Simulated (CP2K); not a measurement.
# BLYP-D3(BJ)/DZVP-MOLOPT-SR-GTH (core potential) run of BH2Cl (SMILES BCl), part 2 of 2

CP2K 2026.2. The steps go on from the part before.

**3. The triplet, same level**

File mol.inp:

```
&GLOBAL
  PROJECT mol
  RUN_TYPE ENERGY
  PRINT_LEVEL MEDIUM
&END GLOBAL

&FORCE_EVAL
  METHOD Quickstep
  &DFT
    BASIS_SET_FILE_NAME BASIS_MOLOPT
    POTENTIAL_FILE_NAME GTH_POTENTIALS
    CHARGE 0
    MULTIPLICITY 3
    UKS T
    # Quickstep
    &QS
      METHOD GPW
      EPS_DEFAULT 1.0E-10
    &END QS
    &MGRID
      CUTOFF 400
      REL_CUTOFF 50
      NGRIDS 4
    &END MGRID
    # cluster boundary conditions
    &POISSON
      PERIODIC NONE
      POISSON_SOLVER MULTIPOLE
    &END POISSON
    # SCF settings
    &SCF
      SCF_GUESS ATOMIC
      EPS_SCF 1.0E-06
      MAX_SCF 30
      &OT ON
        MINIMIZER DIIS
        PRECONDITIONER FULL_SINGLE_INVERSE
      &END OT
      &OUTER_SCF
        EPS_SCF 1.0E-06
        MAX_SCF 10
      &END OUTER_SCF
    &END SCF
    # functional
    &XC
      &XC_FUNCTIONAL BLYP
      &END XC_FUNCTIONAL
      &VDW_POTENTIAL
        POTENTIAL_TYPE PAIR_POTENTIAL
        &PAIR_POTENTIAL
          TYPE DFTD3(BJ)
          PARAMETER_FILE_NAME dftd3.dat
          REFERENCE_FUNCTIONAL BLYP
          R_CUTOFF 15
        &END PAIR_POTENTIAL
      &END VDW_POTENTIAL
    &END XC
    &PRINT
      &MOMENTS
        PERIODIC F
        REFERENCE COM
        MAX_MOMENT 1
      &END MOMENTS
      &MO_CUBES
        NLUMO 5
        NHOMO -1
        WRITE_CUBE F
      &END MO_CUBES
      &HIRSHFELD OFF
      &END HIRSHFELD
    &END PRINT
  &END DFT
  # structure
  &SUBSYS
    &CELL
      ABC [angstrom] 9.5 8.4 8.6
      PERIODIC NONE
    &END CELL
    &COORD
      B     -0.116700     0.021700    -0.075300
      Cl     1.365000    -0.395300     0.721200
      H     -1.106200    -0.559500     0.240400
      H     -0.086600     0.872800    -0.906600
    &END COORD
    &TOPOLOGY
      &CENTER_COORDINATES
      &END CENTER_COORDINATES
    &END TOPOLOGY
    &KIND B
      BASIS_SET DZVP-MOLOPT-SR-GTH-q3
      POTENTIAL GTH-BLYP-q3
    &END KIND
    &KIND Cl
      BASIS_SET DZVP-MOLOPT-SR-GTH-q7
      POTENTIAL GTH-BLYP-q7
    &END KIND
    &KIND H
      BASIS_SET DZVP-MOLOPT-SR-GTH-q1
      POTENTIAL GTH-BLYP-q1
    &END KIND
  &END SUBSYS
&END FORCE_EVAL
```

The run is started by

```
OMP_NUM_THREADS=1 cp2k.psmp -i mol.inp > mol.out 2>&1
```

The program printed:

```text
CP2K| version string:                                       CP2K version 2026.2
 CP2K| Input file name                                                   mol.inp

 GLOBAL| Basis set file name                                        BASIS_MOLOPT
 GLOBAL| Potential file name                                      GTH_POTENTIALS
 GLOBAL| Coordinate file name                                      __STD_INPUT__
 GLOBAL| Method name                                                        CP2K
 GLOBAL| Project name                                                        mol
 GLOBAL| Run type                                                         ENERGY
 GLOBAL| FFT library                                                       FFTW3
 GLOBAL| Diagonalization library                                       ScaLAPACK
 GLOBAL| Global print level                                               MEDIUM
 GLOBAL| Total number of message passing processes                             1
 GLOBAL| Number of threads for this process                                    1
 GLOBAL| CPU model name                                                  UNKNOWN

 CELL| Volume [angstrom^3]:                                           686.280000
 CELL| Vector a [angstrom]:       9.500     0.000     0.000   |a| =     9.500000
 CELL| Vector b [angstrom]:       0.000     8.400     0.000   |b| =     8.400000
 CELL| Vector c [angstrom]:       0.000     0.000     8.600   |c| =     8.600000
 CELL| Angle (b,c), alpha [degree]:                                    90.000000
 CELL| Angle (a,c), beta  [degree]:                                    90.000000
 CELL| Angle (a,b), gamma [degree]:                                    90.000000
 CELL| Numerically orthorhombic:                                             YES
 CELL| Periodicity                                                          NONE

 GENERATE|  Preliminary Number of Bonds generated:                             0
 GENERATE|  Achieved consistency in connectivity generation.

 PW_GRID| Information for grid number                                          1
 PW_GRID| Cutoff [a.u.]                                                     35.3
 PW_GRID| spherical cutoff:                                                   NO
 PW_GRID|   Bounds   1              0      49                Points:          50
 PW_GRID|   Bounds   2              0      49                Points:          50
 PW_GRID|   Bounds   3              0      49                Points:          50
 PW_GRID| Volume element (a.u.^3)  0.3705E-01     Volume (a.u.^3)      4631.2471
 PW_GRID| Grid span                                                    HALFSPACE

 DFT| Spin unrestricted (spin-polarized) Kohn-Sham calculation               UKS
 DFT| Multiplicity                                                             3
 DFT| Number of spin states                                                    2
 DFT| Charge                                                                   0
 DFT| Self-interaction correction (SIC)                                       NO
 DFT| Cutoffs: density                                              1.000000E-10
 DFT|          gradient                                             1.000000E-10
 DFT|          tau                                                  1.000000E-10
 DFT|          cutoff_smoothing_range                               0.000000E+00
 DFT| XC density smoothing                                                  NONE
 DFT| XC derivatives                                                          PW

 FUNCTIONAL| BECKE88:
 FUNCTIONAL| LYP:

 vdW POTENTIAL|                                                   Pair Potential
 vdW POTENTIAL|          DFT-D3 (Version 3.1)
 vdW POTENTIAL|          Potential Form: S. Grimme et al, JCP 132: 154104 (2010)
 vdW POTENTIAL|          BJ Damping: S. Grimme et al, JCC 32: 1456 (2011)
 vdW POTENTIAL|          Cutoff Radius [Bohr]:                             28.35
 vdW POTENTIAL|          s6 Scaling Factor:                               1.0000
 vdW POTENTIAL|          a1 Damping Factor:                               0.4298
 vdW POTENTIAL|          s8 Scaling Factor:                               2.6996
 vdW POTENTIAL|          a2 Damping Factor:                               4.2359
 vdW POTENTIAL|          Cutoff for CN calculation:                   0.1000E-05

 QS| Method:                                                                 GPW
 QS| Density plane wave grid type                        NON-SPHERICAL FULLSPACE
 QS| Number of grid levels:                                                    4
 QS| Density cutoff [a.u.]:                                                200.0
 QS| Multi grid cutoff [a.u.]: 1) grid level                               200.0
 QS|                           2) grid level                                66.7
 QS|                           3) grid level                                22.2
 QS|                           4) grid level                                 7.4
 QS| Grid level progression factor:                                          3.0
 QS| Relative density cutoff [a.u.]:                                        25.0
 QS| Interaction thresholds: eps_pgf_orb:                                1.0E-05
 QS|                         eps_filter_matrix:                          0.0E+00
 QS|                         eps_core_charge:                            1.0E-12
 QS|                         eps_rho_gspace:                             1.0E-10
 QS|                         eps_rho_rspace:                             1.0E-10
 QS|                         eps_gvg_rspace:                             1.0E-05
[... 167 lines left out ...]
  Step     Update method      Time    Convergence         Total energy    Change
[... 1 line left out ...]
  Decoupling Energy:                                               0.0007207040
[... 1 line left out ...]
  Decoupling Energy:                                               0.0002639119
[... 1 line left out ...]
  Decoupling Energy:                                               0.0000560845
[... 1 line left out ...]
  Decoupling Energy:                                               0.0000182775
[... 1 line left out ...]
  Decoupling Energy:                                               0.0000703078
[... 1 line left out ...]
  Decoupling Energy:                                               0.0001677849
[... 1 line left out ...]
  Decoupling Energy:                                               0.0001114328
[... 1 line left out ...]
  Decoupling Energy:                                               0.0001073020
[... 1 line left out ...]
  Decoupling Energy:                                               0.0001621827
[... 1 line left out ...]
  Decoupling Energy:                                               0.0001272101
[... 1 line left out ...]
  Decoupling Energy:                                               0.0001237206
[... 1 line left out ...]
  Decoupling Energy:                                               0.0001174325
[... 1 line left out ...]
  Decoupling Energy:                                               0.0001171966
[... 1 line left out ...]
  Decoupling Energy:                                               0.0001174260
[... 1 line left out ...]
  Decoupling Energy:                                               0.0001179553
[... 1 line left out ...]
  Decoupling Energy:                                               0.0001181159
[... 1 line left out ...]
  Decoupling Energy:                                               0.0001182838
[... 1 line left out ...]
  Decoupling Energy:                                               0.0001181201
[... 1 line left out ...]
  Decoupling Energy:                                               0.0001179234
[... 1 line left out ...]
  Decoupling Energy:                                               0.0001178852
[... 1 line left out ...]
  Decoupling Energy:                                               0.0001179261
[... 1 line left out ...]
  Decoupling Energy:                                               0.0001179259
[... 1 line left out ...]
  Decoupling Energy:                                               0.0001178997
[... 1 line left out ...]
  Decoupling Energy:                                               0.0001178589
[... 1 line left out ...]
  Decoupling Energy:                                               0.0001178152
[... 1 line left out ...]
  Decoupling Energy:                                               0.0001177608
[... 1 line left out ...]
  Decoupling Energy:                                               0.0001177416
[... 1 line left out ...]
  Decoupling Energy:                                               0.0001177428
[... 1 line left out ...]
  Decoupling Energy:                                               0.0001177453
[... 1 line left out ...]
  Decoupling Energy:                                               0.0001177437
[... 11 lines left out ...]
  Core Hamiltonian energy:                                     10.77142834832164
  Hartree energy:                                              17.53582726947275
  Exchange-correlation energy:                                 -4.56441611961974
  Dispersion energy:                                           -0.00372001757588
[... 1 line left out ...]
  Total energy:                                               -18.78243894685371
[... 1 line left out ...]
  outer SCF iter =    1 RMS gradient =   0.52E-05 energy =        -18.7824389469
[... 13 lines left out ...]
  Step     Update method      Time    Convergence         Total energy    Change
  ------------------------------------------------------------------------------
  Decoupling Energy:                                               0.0001177411
     1 OT DIIS     0.80E-01    2.2     0.00000754       -18.7824389485 -1.60E-09
  Decoupling Energy:                                               0.0001177430
     2 OT DIIS     0.80E-01    1.1     0.00000662       -18.7824389503 -1.84E-09
  Decoupling Energy:                                               0.0001177466
     3 OT DIIS     0.80E-01    1.1     0.00000286       -18.7824389563 -5.96E-09
  Decoupling Energy:                                               0.0001177438
     4 OT DIIS     0.80E-01    1.1     0.00000155       -18.7824389572 -9.30E-10
  Decoupling Energy:                                               0.0001177448
     5 OT DIIS     0.80E-01    1.1     0.00000093       -18.7824389574 -2.19E-10

  *** SCF run converged in     5 steps ***

  Electronic density on regular grids:        -12.0000000000        0.0000000000
  Core density on regular grids:               11.9999999986       -0.0000000014
  Total charge density on r-space grids:       -0.0000000014
  Total charge density g-space grids:          -0.0000000014

  Overlap energy of the core charge distribution:               0.00000448215191
  Self energy of the core charge distribution:                -42.52156290960440
  Core Hamiltonian energy:                                     10.77139999536707
  Hartree energy:                                              17.53584797320486
  Exchange-correlation energy:                                 -4.56440848094785
  Dispersion energy:                                           -0.00372001757588

  Total energy:                                               -18.78243895740430

  outer SCF iter =    2 RMS gradient =   0.93E-06 energy =        -18.7824389574
  outer SCF loop converged in   2 iterations or   35 steps

  Integrated spin density:                                          2.0000000000
  Integrated absolute spin density:                                 2.0150275279
  Ideal and single determinant S**2 :                    2.000000       2.003548

 !-----------------------------------------------------------------------------!
                     Mulliken Population Analysis

 #  Atom  Element  Kind  Atomic population (alpha,beta) Net charge  Spin moment
       1     B        1         2.160520     1.110943    -0.271463     1.049578
       2     Cl       2         3.740469     3.186512     0.073019     0.553957
       3     H        3         0.549507     0.351439     0.099054     0.198069
       4     H        3         0.549504     0.351107     0.099389     0.198396
 # Total charge and spin        7.000000     5.000000    -0.000000     2.000000

 !-----------------------------------------------------------------------------!

 ELECTRIC/MAGNETIC MOMENTS
  Reference Point [Bohr]             10.52939559      7.11382158      9.24364006
  Charges
    Electronic=    -12.00000000    Core=    12.00000000    Total=    -0.00000000
  Dipoles are based on the traditional operator.
  Dipole moment [Debye]
    X=  0.5978713E+00 Y= -0.1660463E+00 Z=  0.3197224E+00  Total=      0.6980285

  Eigenvalues of the occupied subspace spin            1
 ---------------------------------------------
      -0.80786754     -0.48143049     -0.38888587     -0.37052924
      -0.33481836     -0.30645572     -0.11056082
 Fermi Energy [eV] :   -3.008513

  Eigenvalues of the occupied subspace spin            2
 ---------------------------------------------
      -0.78648299     -0.44717716     -0.35132424     -0.34663804
      -0.31723622
 Fermi Energy [eV] :   -8.632437

  Using OT eigensolver for additional unoccupied orbitals spin            1
  Lowest Eigenvalues of the unoccupied subspace spin            1
 -----------------------------------------------------
 OT| Eigensolver reached convergence in 61 iterations
       0.05321077      0.15699984      0.17026488      0.21431076
       0.24662319

  Using OT eigensolver for additional unoccupied orbitals spin            2
  Lowest Eigenvalues of the unoccupied subspace spin            2
 -----------------------------------------------------
 OT| Eigensolver reached convergence in 75 iterations
      -0.26228935     -0.03465240      0.07602781      0.19282152
       0.19486905

 HOMO - LUMO gap [eV] :    4.456452
 HOMO - LUMO gap [eV] :    1.495180

 ENERGY| Total FORCE_EVAL ( QS ) energy [hartree]            -18.782438957404295

 MEMORY| Estimated peak process memory [MiB]                                 821

 -------------------------------------------------------------------------------
 ----                             MULTIGRID INFO                            ----
 -------------------------------------------------------------------------------
 count for grid        1:           5618          cutoff [a.u.]          200.00
 count for grid        2:           4059          cutoff [a.u.]           66.67
 count for grid        3:           2188          cutoff [a.u.]           22.22
 count for grid        4:            649          cutoff [a.u.]            7.41
 total gridlevel count  :          12514

 -------------------------------------------------------------------------------
 -                                                                             -
 -                                T I M I N G                                  -
 -                                                                             -
 -------------------------------------------------------------------------------
 SUBROUTINE                       CALLS  ASD         SELF TIME        TOTAL TIME
                                MAXIMUM       AVERAGE  MAXIMUM  AVERAGE  MAXIMUM
 CP2K                                 1  1.0    0.120    0.120   39.170   39.170
 qs_energies                          1  2.0    0.000    0.000   38.756   38.756
 scf_env_do_scf                       1  3.0    0.000    0.000   38.016   38.016
 scf_env_do_scf_inner_loop           35  4.0    0.002    0.002   36.093   36.093
 qs_ks_update_qs_env                 37  5.0    0.000    0.000   31.756   31.756
 rebuild_ks_matrix                   35  6.0    0.000    0.000   31.754   31.754
 qs_ks_build_kohn_sham_matrix        35  7.0    0.004    0.004   31.754   31.754
 qs_vxc_create                       35  8.0    0.001    0.001   25.581   25.581
 xc_vxc_pw_create                    35  9.0    0.518    0.518   25.581   25.581
 fft_wrap_pw1pw2                   1166 10.4    0.017    0.017   23.910   23.910
 fft_wrap_pw1pw2_200                740 11.9    0.205    0.205   23.066   23.066
 xc_pw_derive                       420 11.0    0.003    0.003   14.817   14.817
 fft3d_s                           1167 12.4   14.276   14.276   14.286   14.286
 xc_rho_set_and_dset_create          35 10.0    1.580    1.580   13.831   13.831
 xc_pw_divergence                    70 10.0    0.002    0.002   10.881   10.881
 -------------------------------------------------------------------------------

 -------------------------------------------------------------------------------
```

It took 40 s on 1 thread of Arm Neoverse V2, shared host; peak memory 0.8 GiB.

**4. Summary of results**

This closing draws on all 2 parts.

At BLYP-D3(BJ)/DZVP-MOLOPT-SR-GTH (core potential):

```
                                        quantity         value
                           singlet: total energy  -18.94077 Eh
                          singlet: dipole moment        0.45 D
                            singlet: HOMO energy      -6.98 eV
                            singlet: LUMO energy      -2.42 eV
                          singlet: HOMO–LUMO gap       4.56 eV
                      singlet: dispersion energy  -9.77 kJ/mol
                           triplet: total energy  -18.78244 Eh
                          triplet: dipole moment        0.70 D
     triplet: HOMO energy (highest over α and β)      -3.01 eV
                      triplet: dispersion energy  -9.77 kJ/mol
                                   triplet: ⟨S²⟩         2.004
vertical energy of the triplet above the singlet      4.308 eV
```

**Reading.** At this shape the triplet lies 4.31 eV (416 kJ/mol) above the singlet.
